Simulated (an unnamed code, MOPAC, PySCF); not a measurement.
Noncovalent pair: H2O (SMILES O) (first 3 atoms) with CH4 (SMILES C); geometry from B3LYP-D3(BJ)/def2-TZVP, rigid monomers moved along the line of their centres of mass till H3···C4 is 2.49 Å.
(charge 0, multiplicity 1):
```
atom    x (Å)    y (Å)    z (Å)
----  -------  -------  -------
O     -0.1179   0.4764  -0.5500
H      0.7118   0.0254  -0.3627
H     -0.4437   0.7588   0.3109
C     -0.0178  -0.0664   2.6185
H      0.9903   0.2476   2.3496
H     -0.6814   0.7984   2.6187
H     -0.3785  -0.8075   1.9064
H     -0.0034  -0.5024   3.6160
```

Monomers are frozen at their geometry in the pair; levels with a basis set take the counterpoise correction.

Rows in 6-31G* carry no dispersion term and start afresh at each structure (6-31G* with six Cartesian d functions). MP2/6-31G* freezes PySCF's default core. The state that AM1, PM7 reach isn't checked; PM7 holds dispersion and hydrogen-bond terms.

Run with the unnamed code (Gaussian basis) for Hartree–Fock, density functionals and correlated methods; MOPAC for AM1, PM7 (differences of heats of formation); PySCF for 6-31G* rows.

One of these levels gives -0.94 kcal/mol for the interaction energy. Name it.
A. PM7
B. PBE0/def2-TZVPPD
C. AM1
D. MP2/6-31G*

C, AM1. The others give -0.56 (PM7), 0.17 (PBE0/def2-TZVPPD), 1.14 (MP2/6-31G*)

The unnamed code is a quantum-chemistry and plane-wave program.
